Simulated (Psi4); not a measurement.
**r2SCAN/def2-SVP run of C3H4N2 (imidazole)**

What is the energy change on altering one bond length of C3H4N2 (imidazole) at r2SCAN/def2-SVP? 

Program for the calculation: Psi4 1.11.

### Step 1. The structure to begin with

C3H4N2 has 9 atoms, charge 0, and is taken as a singlet. As SMILES, `c1c[nH]cn1`. The coordinates come from a PBE0-D4/def2-TZVP relaxation.

Bond lengths: C1–C2 1.365 Å, C2–N3 1.369 Å, N3–C4 1.355 Å, C1–N5 1.368 Å, C4–N5 1.307 Å, C1–H6 1.079 Å, C2–H7 1.077 Å, N3–H8 1.004 Å, C4–H9 1.080 Å. Some angles: C1–C2–N3 105.1°, C2–C1–N5 110.6°, C2–N3–C4 107.4°, N3–C4–N5 111.6°, C1–N5–C4 105.4°, C1–C2–H7 132.5°, N3–C2–H7 122.4°, C2–C1–H6 127.8°, N5–C1–H6 121.6°, C2–N3–H8 126.2°.

### Step 2. A single-point energy at r2SCAN/def2-SVP

c3h4n2.in

```
memory 2.2 GB

molecule {
  0 1
  C      0.001410     1.139060    -0.466270
  C      0.708380    -0.004470    -0.704160
  N      0.203350    -0.924240     0.174540
  C     -0.767960    -0.307830     0.891010
  N     -0.915140     0.938890     0.528890
  H      0.102920     2.094350    -0.957320
  H      1.499340    -0.241150    -1.395890
  H      0.499250    -1.879370     0.269450
  H     -1.331530    -0.815240     1.659740
  symmetry c1
  no_reorient
  no_com
}

set {
  basis def2-SVP
  puream true
  e_convergence 1e-09
  d_convergence 1e-08
  scf_type pk
  dft_radial_points 99
  dft_spherical_points 590
}

result, w = energy("r2scan", return_wfn=True)
oeprop(w, "MULLIKEN_CHARGES", "DIPOLE", "MAYER_INDICES")
```

Run with:

```
$ psi4 c3h4n2.in c3h4n2.out -n 1
```

c3h4n2.out:

```text
Psi4 1.11 release

   => Loading Basis Set <=

    Name: DEF2-SVP
    Role: ORBITAL
    Keyword: BASIS

         ---------------------------------------------------------
                                   SCF
                              RKS Reference
                        1 Threads,   2098 MiB Core
         ---------------------------------------------------------

  ==> Geometry <==

    Molecular point group: c1
    Full point group: C1

    Geometry (in Angstrom), charge = 0, multiplicity = 1:

       Center              X                  Y                   Z               Mass
    ------------   -----------------  -----------------  -----------------  -----------------
         C            0.001410000000     1.139060000000    -0.466270000000    12.000000000000
         C            0.708380000000    -0.004470000000    -0.704160000000    12.000000000000
         N            0.203350000000    -0.924240000000     0.174540000000    14.003074004430
         C           -0.767960000000    -0.307830000000     0.891010000000    12.000000000000
         N           -0.915140000000     0.938890000000     0.528890000000    14.003074004430
         H            0.102920000000     2.094350000000    -0.957320000000     1.007825032230
         H            1.499340000000    -0.241150000000    -1.395890000000     1.007825032230
         H            0.499250000000    -1.879370000000     0.269450000000     1.007825032230
         H           -1.331530000000    -0.815240000000     1.659740000000     1.007825032230

  Running in c1 symmetry.

  Rotational constants: A =      0.32857  B =      0.29942  C =      0.15666 [cm^-1]
  Rotational constants: A =   9850.15912  B =   8976.50378  C =   4696.53019 [MHz]
  Nuclear repulsion =  164.120452134819942

  Charge       = 0
  Multiplicity = 1
  Electrons    = 36
  Nalpha       = 18
  Nbeta        = 18

  ==> Algorithm <==

  SCF Algorithm Type is PK.
  DIIS enabled.
  MOM disabled.
  Fractional occupation disabled.
  Guess Type is SAD.
  Energy threshold   = 1.00e-09
  Density threshold  = 1.00e-08
  Integral threshold = 1.00e-12

  ==> Primary Basis <==

  Basis Set: DEF2-SVP
    Blend: DEF2-SVP
    Number of shells: 42
    Number of basis functions: 90
    Number of Cartesian functions: 95
    Spherical Harmonics?: true
    Max angular momentum: 2

  ==> DFT Potential <==

   => LibXC <=

    Version 7.1.2

   => Composite Functional: R2SCAN <=

    r2SCAN Meta-GGA XC Functional  (0.1021/acs.jpclett.0c02405)

    Deriv               =              1
    GGA                 =           TRUE
    Meta                =           TRUE

    Exchange Hybrid     =          FALSE
    MP2 Hybrid          =          FALSE

   => Exchange Functionals <=

    1.0000   XC_MGGA_X_R2SCAN

   => Correlation Functionals <=

    1.0000   XC_MGGA_C_R2SCAN

   => LibXC Density Thresholds  <==

    XC_MGGA_C_R2SCAN:  1.00E-15
    XC_MGGA_X_R2SCAN:  1.00E-11

   => Molecular Quadrature <=

    Radial Scheme          =       TREUTLER
    Pruning Scheme         =           NONE
    Nuclear Scheme         =       TREUTLER

    Blocking Scheme        =         OCTREE
    BS radius alpha        =              1
    Pruning alpha          =              1
    Radial Points          =             99
    Spherical Points       =            590
    Total Points           =         492022
    Total Blocks           =           3492
    Max Points             =            256
    Max Functions          =             90
    Weights Tolerance      =       1.00E-15

  ==> Integral Setup <==

  Using in-core PK algorithm.
   Calculation information:
      Number of atoms:                   9
      Number of AO shells:              42
      Number of primitives:             80
      Number of atomic orbitals:        95
      Number of basis functions:        90

      Integral cutoff                 1.00e-12
      Number of threads:                 1

  Performing in-core PK
  Using 16773120 doubles for integral storage.
  We computed 399058 shell quartets total.
  Whereas there are 408156 unique shell quartets.

  ==> DiskJK: Disk-Based J/K Matrices <==

    J tasked:                  Yes
    K tasked:                   No
    wK tasked:                  No
    Memory [MiB]:              500
    Schwarz Cutoff:          1E-12

  Cached 33.3% of DFT collocation blocks in 0.916 [GiB].

  Minimum eigenvalue in the overlap matrix is 1.7941445942E-03.
  Reciprocal condition number of the overlap matrix is 2.9546117609E-04.
    Using symmetric orthogonalization.

  ==> Pre-Iterations <==

  SCF Guess: Superposition of Atomic Densities via on-the-fly atomic UHF (no occupation information).

   -------------------------
    Irrep   Nso     Nmo
   -------------------------
     A         90      90
   -------------------------
    Total      90      90
   -------------------------

  ==> Iterations <==

                        Total Energy        Delta E     RMS |[F,P]|

   @RKS iter SAD:  -225.83034676458112   -2.25830e+02   0.00000e+00
   @RKS iter   1:  -225.62428918690898    2.06058e-01   8.19372e-03 ADIIS/DIIS
   @RKS iter   2:  -225.35128546372812    2.73004e-01   1.17129e-02 ADIIS/DIIS
   @RKS iter   3:  -225.89183995267294   -5.40554e-01   2.83106e-03 ADIIS/DIIS
   @RKS iter   4:  -225.91879636204607   -2.69564e-02   1.19811e-03 ADIIS/DIIS
   @RKS iter   5:  -225.92378129895667   -4.98494e-03   3.45582e-04 ADIIS/DIIS
   @RKS iter   6:  -225.92418368832810   -4.02389e-04   1.18679e-04 ADIIS/DIIS
   @RKS iter   7:  -225.92423808147655   -5.43931e-05   2.57975e-05 DIIS
   @RKS iter   8:  -225.92424070429155   -2.62282e-06   8.15490e-06 DIIS
   @RKS iter   9:  -225.92424096305251   -2.58761e-07   1.72786e-06 DIIS
   @RKS iter  10:  -225.92424097338190   -1.03294e-08   6.63141e-07 DIIS
   @RKS iter  11:  -225.92424097528593   -1.90403e-09   4.12840e-08 DIIS
   @RKS iter  12:  -225.92424097529351   -7.58860e-12   8.29074e-09 DIIS
  Energy and wave function converged.

  ==> Post-Iterations <==

   Electrons on quadrature grid:
      Ntotal   =   36.0000000316 ; deviation = 3.161e-08

    Orbital Energies [Eh]
    ---------------------

    Doubly Occupied:

       1A    -14.233238     2A    -14.143837     3A    -10.094694
       4A    -10.073581     5A    -10.053839     6A     -0.977607
       7A     -0.829466     8A     -0.704076     9A     -0.581436
      10A     -0.556009    11A     -0.528230    12A     -0.409454
      13A     -0.407253    14A     -0.405638    15A     -0.373167
      16A     -0.261815    17A     -0.229771    18A     -0.212177

    Virtual:

      19A      0.002133    20A      0.042907    21A      0.058622
      22A      0.116532    23A      0.128158    24A      0.149508
      25A      0.199794    26A      0.217140    27A      0.242707
      28A      0.314204    29A      0.354322    30A      0.396425
      31A      0.407563    32A      0.477557    33A      0.484191
      34A      0.533236    35A      0.536028    36A      0.544756
      37A      0.584133    38A      0.631660    39A      0.663583
      40A      0.708114    41A      0.714256    42A      0.750885
      43A      0.782393    44A      0.789696    45A      0.832784
      46A      0.855765    47A      0.882238    48A      0.970127
      49A      1.030316    50A      1.101504    51A      1.155290
      52A      1.205879    53A      1.223536    54A      1.274764
      55A      1.323624    56A      1.357397    57A      1.368002
      58A      1.523487    59A      1.633350    60A      1.663943
      61A      1.702161    62A      1.766560    63A      1.774938
      64A      1.843226    65A      1.920983    66A      1.926460
      67A      1.944593    68A      1.995197    69A      2.006426
      70A      2.063638    71A      2.102810    72A      2.193114
      73A      2.262454    74A      2.411608    75A      2.418274
      76A      2.502075    77A      2.508993    78A      2.539597
      79A      2.705326    80A      2.777543    81A      2.784305
      82A      2.822243    83A      2.862757    84A      2.917665
      85A      2.946320    86A      3.030365    87A      3.151414
      88A      3.407126    89A      3.468739    90A      3.696891

    Final Occupation by Irrep:
              A
    DOCC [    18 ]
    NA   [    18 ]
    NB   [    18 ]

  @RKS Final Energy:  -225.92424097529351

   => Energetics <=

    Nuclear Repulsion Energy =            164.1204521348199421
    One-Electron Energy =                -629.4326927191483492
    Two-Electron Energy =                 270.8484978769254781
    DFT Exchange-Correlation Energy =     -31.4604982678906104
    Empirical Dispersion Energy =           0.0000000000000000
    VV10 Nonlocal Energy =                  0.0000000000000000
    Total Energy =                       -225.9242409752935146

Computation Completed

Properties will be evaluated at   0.000000,   0.000000,   0.000000 [a0]

Properties computed using the SCF density matrix

 Multipole Moments:

 ------------------------------------------------------------------------------------
     Multipole            Electronic (a.u.)      Nuclear  (a.u.)        Total (a.u.)
 ------------------------------------------------------------------------------------

 L = 1.  Multiply by 2.5417464519 to convert [e a0] to [Debye]
 Dipole X            :          9.3350984           -8.6201180            0.7149804
 Dipole Y            :         -9.2634086            7.9778568           -1.2855518
 Dipole Z            :         -5.5235175            5.3355850           -0.1879325
 Magnitude           :                                                    1.4829562

 ------------------------------------------------------------------------------------

	total time  =         28 seconds =       0.47 minutes

Properties will be evaluated at   0.000000,   0.000000,   0.000000 [a0]
OEProp: No title given, name of density matrix used for the following properties is 'SCF density'

 Multipole Moments:

 ------------------------------------------------------------------------------------
     Multipole            Electronic (a.u.)      Nuclear  (a.u.)        Total (a.u.)
 ------------------------------------------------------------------------------------

 L = 1.  Multiply by 2.5417464519 to convert [e a0] to [Debye]
 Dipole X            :          9.3350984           -8.6201180            0.7149804
 Dipole Y            :         -9.2634086            7.9778568           -1.2855518
 Dipole Z            :         -5.5235175            5.3355850           -0.1879325
 Magnitude           :                                                    1.4829562

 ------------------------------------------------------------------------------------
  Mulliken Charges: (a.u.)
   Center  Symbol    Alpha    Beta     Spin     Total
       1     C     2.99871  2.99871  0.00000  0.00258
       2     C     2.99490  2.99490  0.00000  0.01020
       3     N     3.56160  3.56160  0.00000 -0.12319
       4     C     2.94931  2.94931  0.00000  0.10138
       5     N     3.60947  3.60947  0.00000 -0.21895
       6     H     0.48880  0.48880  0.00000  0.02241
       7     H     0.48596  0.48596  0.00000  0.02809
       8     H     0.42785  0.42785  0.00000  0.14431
       9     H     0.48341  0.48341  0.00000  0.03318

   Total alpha = 18.00000, Total beta = 18.00000, Total charge =  0.00000

  Mayer Bond Indices:

  Irrep: 1 Size: 9 x 9

                 1                   2                   3                   4                   5

    1     0.00000000000000     1.50885687834270     0.03512548706437     0.00157850625837     1.37575348521888
    2     1.50885687834270     0.00000000000000     1.18528330942945     0.08703109008083     0.00768839167156
    3     0.03512548706437     1.18528330942945     0.00000000000000     1.22075564426010     0.05848934866218
    4     0.00157850625837     0.08703109008083     1.22075564426010     0.00000000000000     1.62458773621064
    5     1.37575348521888     0.00768839167156     0.05848934866218     1.62458773621064     0.00000000000000
    6     0.99759408162425    -0.01897141607701     0.00478998138467     0.00940464429681     0.00018062168504
    7    -0.00580387847027     0.98652064101021    -0.00596321011955     0.01248331424324     0.01052967833250
    8     0.01277931999560     0.00845468436357     0.93645146566754     0.01326313903324     0.01959676412773
    9     0.01009750721565     0.01152299897744    -0.00805384501847     0.97861905377665     0.00502345842693

                 6                   7                   8                   9

    1     0.99759408162425    -0.00580387847027     0.01277931999560     0.01009750721565
    2    -0.01897141607701     0.98652064101021     0.00845468436357     0.01152299897744
    3     0.00478998138467    -0.00596321011955     0.93645146566754    -0.00805384501847
    4     0.00940464429681     0.01248331424324     0.01326313903324     0.97861905377665
    5     0.00018062168504     0.01052967833250     0.01959676412773     0.00502345842693
    6     0.00000000000000     0.00034553586574     0.00257383819804     0.00284122633229
    7     0.00034553586574     0.00000000000000    -0.00044625814280     0.00211697349152
    8     0.00257383819804    -0.00044625814280     0.00000000000000    -0.00048464673790
    9     0.00284122633229     0.00211697349152    -0.00048464673790     0.00000000000000

  Atomic Valences:

 #  #
 Irrep: 1
      1:    3.935981387249560
      2:    3.776386577798740
      3:    3.426878181330296
      4:    3.947723128159874
      5:    3.101849484335449
      6:    0.998758513309820
      7:    0.999782796210590
      8:    0.992188306505019
      9:    1.001682726464105

    Psi4 run time: 0:00:28.18
```

It took 29 s on 1 thread of Intel Xeon 6975P-C (Granite Rapids), shared host; peak memory 1.3 GiB.

(Part 1 of 2 ends here.)
